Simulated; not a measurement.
**C3H5ClO: single point from an input written key by key**

Wanted for C3H5ClO: a single point from an input written key by key.

Computed with the Python package of the program. Level of theory: MP2/def2-SVP.

**1. The system**

Bond lengths: Cl1–C2 1.784 Å, C2–C3 1.533 Å, C3–O4 1.455 Å, C2–C5 1.533 Å, O4–C5 1.455 Å, C2–H6 1.096 Å, C3–H7 1.093 Å, C3–H8 1.095 Å, C5–H9 1.095 Å, C5–H10 1.093 Å. Angles (14 of 19 angles, heavy atoms first): Cl1–C2–C3 119.3°, Cl1–C2–C5 119.3°, C3–C2–C5 83.9°, C2–C3–O4 90.9°, C3–O4–C5 89.6°, C2–C5–O4 90.9°, Cl1–C2–H6 107.9°, C3–C2–H6 112.4°, C5–C2–H6 112.4°, C2–C3–H7 115.3°, C2–C3–H8 116.4°, O4–C3–H7 112.2°, O4–C3–H8 110.7°, C2–C5–H9 116.4°.

No structure file is read: the coordinates are typed or built in the script.

**2. The code**

File c3h5clo_deck.py:

```python
import dft as az


def main() -> None:
    deck = {
        "crystal": {
            "periodic": [False, False, False],
            "atoms": [
                {"symbol": "Cl", "position_ang": [-0.3712, 2.2891, -0.1892]},
                {"symbol": "C", "position_ang": [-0.0946, 0.5556, -0.5074]},
                {"symbol": "C", "position_ang": [1.066, -0.1603, 0.1934]},
                {"symbol": "O", "position_ang": [0.215, -1.3034, 0.4851]},
                {"symbol": "C", "position_ang": [-0.9576, -0.4869, 0.2131]},
                {"symbol": "H", "position_ang": [-0.0816, 0.4095, -1.5937]},
                {"symbol": "H", "position_ang": [1.9082, -0.4271, -0.4504]},
                {"symbol": "H", "position_ang": [1.4326, 0.2963, 1.1183]},
                {"symbol": "H", "position_ang": [-1.4316, -0.1659, 1.1462]},
                {"symbol": "H", "position_ang": [-1.6852, -1.007, -0.4154]},
            ],
        },
        "basis": {"gaussian": {"orbitals": "def2-SVP"}},
        "correlation": {"method": "mp2"},
        "accuracy": "medium",
        "scf": {"lower_state_search": "standard"},
    }
    session = az.Session.from_dict(deck)
    report = session.plan(threads=1).execute().report

    for key in ("converged", "free_energy_ev", "reference_energy_ev", "n_frozen", "n_occupied", "n_virtual"):
        print(f"{key:22s} {report[key]}")
    symbols = ["Cl", "C", "C", "O", "C", "H", "H", "H", "H", "H"]
    print("correlation energy", round(report["free_energy_ev"] - report["reference_energy_ev"], 5), "eV")
    cluster = report["correlation"].get("coupled_cluster")
    if cluster:
        print("cycles", cluster["cycles"], " T1 diagnostic", round(cluster["t1_diagnostic"], 4), " largest double", round(cluster["largest_double"], 4))
    field = report["mean_field"]
    print("<S^2> =", round(abs(field["state"]["spin_squared"]), 4), " all-electron relativity setting:", field["relativity"])
    print("passes:", field["passes"])
    if "symmetry" in field:
        print("occupied orbitals by irrep:", field["symmetry"]["occupied"])


if __name__ == "__main__":
    main()
```

**3. Launch**

Run with:

```
> python c3h5clo_deck.py
```

The program printed:

```text
converged              True
free_energy_ev         -17721.646758510513
reference_energy_ev    -17701.871566500875
n_frozen               9
n_occupied             [15, 15]
n_virtual              [75, 75]
correlation energy -19.77519 eV
<S^2> = 0.0  all-electron relativity setting: none
passes: {'evaluations': 10, 'products': 30}
occupied orbitals by irrep: [{'A': 24}, {'A': 24}]
```

It took 1.5 s on 1 thread of Intel Xeon Platinum 8375C at 2.90GHz (Ice Lake), shared host; peak memory 0.22 GiB.

Lines on the test bed's own set-up are left out of the output.

**4. What the engine kept of the run**

From the engine's report, whether the script printed it or not:

| item | value |
| --- | --- |
| SCF cycles in all | 11 |
| orbitals (without the frozen core) | 90 |
| total energy (eV) | -17721.64676 |

**5. The command-line twin**

Run from a file, the same calculation prints its log.

File input.yaml:

```yaml
crystal:
  periodic: [false, false, false]
  atoms:
    - { symbol: Cl, position_ang: [-0.3712, 2.2891, -0.1892] }
    - { symbol: C, position_ang: [-0.0946, 0.5556, -0.5074] }
    - { symbol: C, position_ang: [1.066, -0.1603, 0.1934] }
    - { symbol: O, position_ang: [0.215, -1.3034, 0.4851] }
    - { symbol: C, position_ang: [-0.9576, -0.4869, 0.2131] }
    - { symbol: H, position_ang: [-0.0816, 0.4095, -1.5937] }
    - { symbol: H, position_ang: [1.9082, -0.4271, -0.4504] }
    - { symbol: H, position_ang: [1.4326, 0.2963, 1.1183] }
    - { symbol: H, position_ang: [-1.4316, -0.1659, 1.1462] }
    - { symbol: H, position_ang: [-1.6852, -1.007, -0.4154] }
basis:
  gaussian: { orbitals: def2-SVP }
correlation:
  method: mp2
accuracy: medium
scf:
  lower_state_search: standard
```

Run with:

```
> dft run input.yaml --threads 1 --pin off --max-ram 4096MiB --backend cpu --events-out ev --progress --plain --runs-dir out
```

The program printed:

```text
Warning: RAYON_NUM_THREADS=1 ignored (pool sized by the plan → 1); use --threads N
Engine: dft, x86_64-unknown-linux-gnu
Functional definition: HF
  exchange = exact_x
  correlation = 0
985 factors; integrals over basis functions are off by at most 1.2e-3 eV
mean field evaluation 1: about -17699.8280 eV, gradient 2.8e1 eV
mean field evaluation 2: about -17699.8358 eV, gradient 2.8e1 eV
mean field evaluation 4: about -17701.8259 eV, gradient 4.3e0 eV
mean field evaluation 8: about -17701.8716 eV, gradient 1.0e-4 eV
mean field -17701.87156650 eV, -650.5317813094 hartree, gradient 1.4e-6 eV, S^2 0.000000; 0 other end points of the search recorded, 0 dependent functions left out
9 core orbitals not correlated: weight in the atoms' cores, before any rotation towards them, 1.000 or more for the frozen orbitals, at most 0.000 for the correlated occupied ones
reference -17701.87156650 eV, -650.5317813094 hartree; 15, 15 occupied and 75, 75 virtual orbitals, 985 factors
second order -19.77519201 eV of doubles, -0.00000000 eV of singles
Total energy: -17721.64675851 eV, -651.2585062117 hartree
```

It took 1.4 s on 1 thread of Intel Xeon Platinum 8375C at 2.90GHz (Ice Lake), shared host; peak memory 0.18 GiB.

Script and command line differ by 0.000 meV in the energy.

**6. Results**

| quantity | value |
| --- | --- |
| total energy | -17721.6468 eV |

In words: The geometry is a force-field or estimated start, not a minimum of this method, and the basis set is short of its limit.
